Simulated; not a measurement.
## Nudged elastic band run: AlH₆OP

The input (input.yaml):

```yaml
crystal:
  periodic: [false, false, false]
  atoms:
    - { symbol: Al, position_ang: [0.026131, -0.22888, 0.039024] }
    - { symbol: H, position_ang: [0.055033, -0.88067, 1.48709] }
    - { symbol: O, position_ang: [1.466, -0.097321, -0.867881] }
    - { symbol: H, position_ang: [2.309715, -0.388667, -0.514935] }
    - { symbol: H, position_ang: [-1.292431, 0.220305, -0.708441] }
    - { symbol: P, position_ang: [0.347433, 2.905745, 1.370892] }
    - { symbol: H, position_ang: [1.344017, 1.909238, 1.578176] }
    - { symbol: H, position_ang: [0.279721, 2.687482, -0.033011] }
    - { symbol: H, position_ang: [-0.738819, 2.030268, 1.667384] }
basis:
  gaussian: { orbitals: def2-mTZVP }
hamiltonian:
  xc: pbe0
  dispersion: d4
neb:
  order_check: false
  images: 7
  f_tol: 0.03
  max_iterations: 60
  final_atoms:
    - { symbol: Al, position_ang: [0.3622975, 0.79151551, -0.18724902] }
    - { symbol: H, position_ang: [-0.64194174, -0.83878183, 1.90732526] }
    - { symbol: O, position_ang: [1.72656951, -0.22854335, -0.13225919] }
    - { symbol: H, position_ang: [1.74407462, -1.08187596, -0.570832] }
    - { symbol: H, position_ang: [-0.93791121, 0.37539152, -0.99890776] }
    - { symbol: P, position_ang: [0.51918583, 2.75476041, 1.04614348] }
    - { symbol: H, position_ang: [1.88470257, 2.99799513, 0.72520472] }
    - { symbol: H, position_ang: [9.678e-05, 3.58454967, 0.00883234] }
    - { symbol: H, position_ang: [-0.86027387, -0.1975111, 2.22004016] }
  initial_path:
    images:
      - { positions_ang: [[0.026131, -0.22888, 0.039024], [0.055033, -0.88067, 1.48709], [1.466, -0.097321, -0.867881], [2.309715, -0.388667, -0.514935], [-1.292431, 0.220305, -0.708441], [0.347433, 2.905745, 1.370892], [1.344017, 1.909238, 1.578176], [0.279721, 2.687482, -0.033011], [-0.738819, 2.030268, 1.667384]] }
      - { positions_ang: [[0.03043306, -0.17246952, 0.02147464], [0.0326176, -0.66932053, 1.58455891], [1.50432908, -0.05986322, -0.86508825], [2.22004144, -0.51359584, -0.63970205], [-1.28787226, 0.15874557, -0.74786838], [0.27537476, 2.78695315, 1.23432579], [1.14919053, 2.04776073, 1.72143308], [0.43110777, 2.82140136, -0.02865267], [-0.55842198, 1.7578883, 1.73781693]] }
      - { positions_ang: [[0.03473512, -0.11605904, 0.00392528], [0.01020219, -0.45797106, 1.68202783], [1.54265816, -0.02240544, -0.86229551], [2.13036789, -0.63852468, -0.76446911], [-1.28331353, 0.09718615, -0.78729576], [0.20331652, 2.6681613, 1.09775957], [0.95436406, 2.18628346, 1.86469016], [0.58249454, 2.95532071, -0.02429433], [-0.37802495, 1.48550859, 1.80824986]] }
      - { positions_ang: [[0.03903718, -0.05964856, -0.01362408], [-0.01221321, -0.24662159, 1.77949674], [1.58098724, 0.01505234, -0.85950276], [2.04069433, -0.76345351, -0.88923616], [-1.27875479, 0.03562672, -0.82672314], [0.13125828, 2.54936945, 0.96119336], [0.7595376, 2.32480619, 2.00794724], [0.73388131, 3.08924007, -0.019936], [-0.19762793, 1.21312889, 1.87868279]] }
      - { positions_ang: [[0.04333924, -0.00323808, -0.03117345], [-0.03462862, -0.03527211, 1.87696566], [1.61931632, 0.05251012, -0.85671001], [1.95102077, -0.88838235, -1.01400321], [-1.27419605, -0.02593271, -0.86615052], [0.05920004, 2.4305776, 0.82462715], [0.56471113, 2.46332893, 2.15120432], [0.88526808, 3.22315943, -0.01557766], [-0.01723091, 0.94074918, 1.94911572]] }
      - { positions_ang: [[0.1230788, 0.19545032, -0.07019234], [-0.1864569, -0.23614954, 1.88455556], [1.64612962, -0.01775325, -0.67559731], [1.89928423, -0.93675575, -0.90321041], [-1.19012484, 0.07439835, -0.89933983], [0.17419649, 2.5116233, 0.88000623], [0.89470899, 2.59699548, 1.79470442], [0.66397526, 3.31350699, -0.00947516], [-0.22799165, 0.65618411, 2.01684683]] }
      - { positions_ang: [[0.20281837, 0.39413872, -0.10921123], [-0.33828518, -0.43702697, 1.89214546], [1.67294291, -0.08801662, -0.4944846], [1.8475477, -0.98512916, -0.7924176], [-1.10605363, 0.17472941, -0.93252914], [0.28919294, 2.592669, 0.93538531], [1.22470685, 2.73066203, 1.43820452], [0.44268243, 3.40385455, -0.00337266], [-0.43875239, 0.37161904, 2.08457794]] }
      - { positions_ang: [[0.28255793, 0.59282711, -0.14823013], [-0.49011346, -0.6379044, 1.89973536], [1.69975621, -0.15827998, -0.31337189], [1.79581116, -1.03350256, -0.6816248], [-1.02198242, 0.27506047, -0.96571845], [0.40418939, 2.67371471, 0.9907644], [1.55470471, 2.86432858, 1.08170462], [0.22138961, 3.49420211, 0.00272984], [-0.64951313, 0.08705397, 2.15230905]] }
      - { positions_ang: [[0.3622975, 0.79151551, -0.18724902], [-0.64194174, -0.83878183, 1.90732526], [1.72656951, -0.22854335, -0.13225919], [1.74407462, -1.08187596, -0.570832], [-0.93791121, 0.37539152, -0.99890776], [0.51918583, 2.75476041, 1.04614348], [1.88470257, 2.99799513, 0.72520472], [9.678e-05, 3.58454967, 0.00883234], [-0.86027387, -0.1975111, 2.22004016]] }
```

Run as:

```bash
$ dft run input.yaml --threads 2 --pin off --max-ram 3072MiB --backend cpu --events-out ev --progress --plain --runs-dir out
```

Output, in part (warnings, iteration lines, the closing report on the highest movable image, with atoms numbered from 0):

```
NEB end point (image 0): max|allowed force component| = 2.975e-2 eV/Å (the criterion of neb.relax_end_points is 1.000e-2)
NEB end point (image 8): max|allowed force component| = 2.243e-2 eV/Å (the criterion of neb.relax_end_points is 1.000e-2)
NEB iter   1: max|band force component| = 1.731e1 eV/Å  barrier→ = 4.3839 eV  barrier← = 4.6155 eV  Δτ_max = 0.2000 Å  (231 SCF iters)
NEB iter   2: max|band force component| = 6.155e0 eV/Å  barrier→ = 2.0938 eV  barrier← = 2.3254 eV  Δτ_max = 0.2000 Å  (201 SCF iters)
NEB iter   3: max|band force component| = 2.588e0 eV/Å  barrier→ = 1.3679 eV  barrier← = 1.5995 eV  Δτ_max = 0.2000 Å  (192 SCF iters)
NEB iter   4: max|band force component| = 7.514e-1 eV/Å  barrier→ = 0.9739 eV  barrier← = 1.2055 eV  Δτ_max = 0.1285 Å  (195 SCF iters)
NEB iter   5: max|band force component| = 9.789e-1 eV/Å  barrier→ = 0.7546 eV  barrier← = 0.9862 eV  CI = image 3  Δτ_max = 0.1949 Å  (199 SCF iters)
NEB iter   6: max|band force component| = 6.832e-1 eV/Å  barrier→ = 1.1768 eV  barrier← = 1.4084 eV  CI = image 3  Δτ_max = 0.2000 Å  (198 SCF iters)
NEB iter   7: max|band force component| = 9.786e-1 eV/Å  barrier→ = 1.1730 eV  barrier← = 1.4046 eV  CI = image 3  Δτ_max = 0.0980 Å  (195 SCF iters)
NEB iter   8: max|band force component| = 4.206e-1 eV/Å  barrier→ = 1.1922 eV  barrier← = 1.4238 eV  CI = image 3  Δτ_max = 0.0610 Å  (196 SCF iters)
NEB iter   9: max|band force component| = 1.527e-1 eV/Å  barrier→ = 1.2074 eV  barrier← = 1.4390 eV  CI = image 3  Δτ_max = 0.0368 Å  (194 SCF iters)
NEB iter  10: max|band force component| = 1.437e-1 eV/Å  barrier→ = 1.1999 eV  barrier← = 1.4315 eV  CI = image 3  Δτ_max = 0.0998 Å  (174 SCF iters)
NEB iter  11: max|band force component| = 2.279e-1 eV/Å  barrier→ = 1.1899 eV  barrier← = 1.4215 eV  CI = image 3  Δτ_max = 0.0499 Å  (186 SCF iters)
NEB iter  12: max|band force component| = 1.830e-1 eV/Å  barrier→ = 1.1861 eV  barrier← = 1.4177 eV  CI = image 3  Δτ_max = 0.0997 Å  (190 SCF iters)
NEB iter  13: max|band force component| = 1.076e-1 eV/Å  barrier→ = 1.1734 eV  barrier← = 1.4050 eV  CI = image 3  Δτ_max = 0.0999 Å  (190 SCF iters)
NEB iter  14: max|band force component| = 1.668e-1 eV/Å  barrier→ = 1.1626 eV  barrier← = 1.3942 eV  CI = image 3  Δτ_max = 0.0499 Å  (195 SCF iters)
NEB iter  15: max|band force component| = 1.532e-1 eV/Å  barrier→ = 1.1572 eV  barrier← = 1.3888 eV  CI = image 3  Δτ_max = 0.0500 Å  (194 SCF iters)
NEB iter  16: max|band force component| = 1.377e-1 eV/Å  barrier→ = 1.1524 eV  barrier← = 1.3840 eV  CI = image 3  Δτ_max = 0.0500 Å  (195 SCF iters)
NEB iter  17: max|band force component| = 1.173e-1 eV/Å  barrier→ = 1.1478 eV  barrier← = 1.3795 eV  CI = image 3  Δτ_max = 0.0500 Å  (194 SCF iters)
NEB iter  18: max|band force component| = 9.705e-2 eV/Å  barrier→ = 1.1438 eV  barrier← = 1.3754 eV  CI = image 3  Δτ_max = 0.0500 Å  (194 SCF iters)
NEB iter  19: max|band force component| = 7.061e-2 eV/Å  barrier→ = 1.1399 eV  barrier← = 1.3715 eV  CI = image 3  Δτ_max = 0.0498 Å  (194 SCF iters)
NEB iter  20: max|band force component| = 7.601e-2 eV/Å  barrier→ = 1.1365 eV  barrier← = 1.3681 eV  CI = image 3  Δτ_max = 0.0498 Å  (195 SCF iters)
NEB iter  21: max|band force component| = 7.439e-2 eV/Å  barrier→ = 1.1329 eV  barrier← = 1.3645 eV  CI = image 3  Δτ_max = 0.0497 Å  (195 SCF iters)
NEB iter  22: max|band force component| = 7.170e-2 eV/Å  barrier→ = 1.1297 eV  barrier← = 1.3613 eV  CI = image 3  Δτ_max = 0.0498 Å  (197 SCF iters)
NEB iter  23: max|band force component| = 8.581e-2 eV/Å  barrier→ = 1.1264 eV  barrier← = 1.3580 eV  CI = image 3  Δτ_max = 0.0249 Å  (198 SCF iters)
NEB iter  24: max|band force component| = 8.856e-2 eV/Å  barrier→ = 1.1248 eV  barrier← = 1.3564 eV  CI = image 3  Δτ_max = 0.0125 Å  (179 SCF iters)
NEB iter  25: max|band force component| = 8.106e-2 eV/Å  barrier→ = 1.1240 eV  barrier← = 1.3556 eV  CI = image 3  Δτ_max = 0.0125 Å  (156 SCF iters)
NEB iter  26: max|band force component| = 6.649e-2 eV/Å  barrier→ = 1.1232 eV  barrier← = 1.3548 eV  CI = image 3  Δτ_max = 0.0125 Å  (165 SCF iters)
NEB iter  27: max|band force component| = 6.564e-2 eV/Å  barrier→ = 1.1224 eV  barrier← = 1.3540 eV  CI = image 3  Δτ_max = 0.0249 Å  (163 SCF iters)
NEB iter  28: max|band force component| = 6.377e-2 eV/Å  barrier→ = 1.1208 eV  barrier← = 1.3525 eV  CI = image 3  Δτ_max = 0.0497 Å  (169 SCF iters)
NEB iter  29: max|band force component| = 5.944e-2 eV/Å  barrier→ = 1.1177 eV  barrier← = 1.3493 eV  CI = image 3  Δτ_max = 0.0497 Å  (185 SCF iters)
NEB iter  30: max|band force component| = 6.820e-2 eV/Å  barrier→ = 1.1145 eV  barrier← = 1.3461 eV  CI = image 3  Δτ_max = 0.0249 Å  (192 SCF iters)
NEB iter  31: max|band force component| = 6.706e-2 eV/Å  barrier→ = 1.1129 eV  barrier← = 1.3445 eV  CI = image 3  Δτ_max = 0.0249 Å  (185 SCF iters)
NEB iter  32: max|band force component| = 4.970e-2 eV/Å  barrier→ = 1.1114 eV  barrier← = 1.3430 eV  CI = image 3  Δτ_max = 0.0249 Å  (191 SCF iters)
NEB iter  33: max|band force component| = 4.891e-2 eV/Å  barrier→ = 1.1098 eV  barrier← = 1.3414 eV  CI = image 3  Δτ_max = 0.0249 Å  (191 SCF iters)
NEB iter  34: max|band force component| = 4.641e-2 eV/Å  barrier→ = 1.1083 eV  barrier← = 1.3399 eV  CI = image 3  Δτ_max = 0.0497 Å  (174 SCF iters)
NEB iter  35: max|band force component| = 4.240e-2 eV/Å  barrier→ = 1.1054 eV  barrier← = 1.3370 eV  CI = image 3  Δτ_max = 0.0497 Å  (190 SCF iters)
NEB iter  36: max|band force component| = 6.808e-2 eV/Å  barrier→ = 1.1027 eV  barrier← = 1.3343 eV  CI = image 3  Δτ_max = 0.0249 Å  (188 SCF iters)
NEB iter  37: max|band force component| = 7.443e-2 eV/Å  barrier→ = 1.1014 eV  barrier← = 1.3330 eV  CI = image 3  Δτ_max = 0.0125 Å  (191 SCF iters)
NEB iter  38: max|band force component| = 6.845e-2 eV/Å  barrier→ = 1.1008 eV  barrier← = 1.3324 eV  CI = image 3  Δτ_max = 0.0125 Å  (157 SCF iters)
NEB iter  39: max|band force component| = 5.071e-2 eV/Å  barrier→ = 1.1002 eV  barrier← = 1.3318 eV  CI = image 3  Δτ_max = 0.0125 Å  (158 SCF iters)
NEB iter  40: max|band force component| = 3.505e-2 eV/Å  barrier→ = 1.0996 eV  barrier← = 1.3312 eV  CI = image 3  Δτ_max = 0.0125 Å  (159 SCF iters)
NEB iter  41: max|band force component| = 3.105e-2 eV/Å  barrier→ = 1.0990 eV  barrier← = 1.3306 eV  CI = image 3  Δτ_max = 0.0125 Å  (158 SCF iters)
NEB iter  42: max|band force component| = 3.009e-2 eV/Å  barrier→ = 1.0985 eV  barrier← = 1.3301 eV  CI = image 3  Δτ_max = 0.0125 Å  (151 SCF iters)
NEB iter  43: max|band force component| = 2.937e-2 eV/Å  barrier→ = 1.0979 eV  barrier← = 1.3295 eV  CI = image 3  Δτ_max = 0.0000 Å  (335 SCF iters)
Total energy: -18021.84303057 eV, -662.2905157296 hartree
Atom 0 at     0.167700     0.309521     0.046445 Å, force    -0.023714    -0.000627    -0.010762 eV/Å
Atom 1 at    -0.409132    -0.308822     1.536462 Å, force    -0.006822     0.001092     0.001133 eV/Å
Atom 2 at     1.815935    -0.023362    -0.227388 Å, force     0.029452     0.004751     0.010305 eV/Å
Atom 3 at     2.132083    -0.797864    -0.695776 Å, force    -0.008535    -0.007583    -0.000778 eV/Å
Atom 4 at    -1.029831     0.311467    -0.975435 Å, force     0.007233    -0.000290    -0.009319 eV/Å
Atom 5 at     0.154368     2.490168     1.431219 Å, force     0.007401    -0.002842    -0.013125 eV/Å
Atom 6 at     1.527830     2.403850     1.073281 Å, force    -0.000498     0.004012    -0.010849 eV/Å
Atom 7 at    -0.296611     2.981182     0.173801 Å, force    -0.008763    -0.003341     0.023888 eV/Å
Atom 8 at    -0.265542     0.791362     1.655689 Å, force     0.004246     0.004827     0.009508 eV/Å
Dipole moment:     0.023774    -0.194352    -0.170447 e Å
```

It converged. A vibrational analysis at the climbing image gives one clearly imaginary mode, 1186i cm⁻¹: a first-order saddle point. The orbitals stay closed-shell, which can raise the energy where a bond breaks towards radicals; this wasn't checked here.

Final band (atoms are numbered from 1 in the order of the input):

```tsv
image	path coordinate (Å)	energy (kcal/mol)	Al1–H2 (Å)	P6–H9 (Å)	Al1–P6 (Å)
0	0.00	0.0	1.59	1.43	3.42
1	0.90	0.1	1.59	1.43	3.45
2	1.80	3.8	1.59	1.44	3.10
3	2.71	25.3	1.71	1.76	2.58
4	3.14	12.1	1.92	2.10	2.40
5	3.58	0.4	2.17	2.41	2.33
6	4.02	-4.1	2.39	2.76	2.33
7	4.46	-5.2	2.63	3.13	2.33
8	4.89	-5.3	2.84	3.46	2.32
```

The run took 9.5 min on 2 threads of Intel(R) Xeon(R) Platinum 8259CL CPU @ 2.50GHz (Skylake/Cascade Lake), on a shared host, peak memory 0.19 GiB.
